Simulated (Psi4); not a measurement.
Pair of molecules, SMILES C with SMILES CC (the first has 5 atoms); geometry from B3LYP-D3(BJ)/def2-TZVP.
(charge 0, multiplicity 1):
```xyz
13

C     -0.028     0.023     0.129
H     -0.985    -0.496     0.093
H      0.267     0.311    -0.879
H     -0.119     0.912     0.751
H      0.727    -0.638     0.554
C     -0.396    -0.656     3.932
C      0.431     0.627     3.906
H      0.201    -1.505     4.270
H     -0.783    -0.897     2.941
H     -1.250    -0.564     4.607
H      0.816     0.871     4.898
H     -0.166     1.476     3.566
H      1.285     0.535     3.233
```

All values below come from SAPT0/jun-cc-pV(D+d)Z (Psi4 1.11).

**Question.** Give the four SAPT terms and the total, and say what mostly holds the pair together.

**Answer.** electrostatics -0.31, exchange 1.00, induction -0.06, dispersion -0.95, total -0.33 kcal/mol; the largest attraction is dispersion.
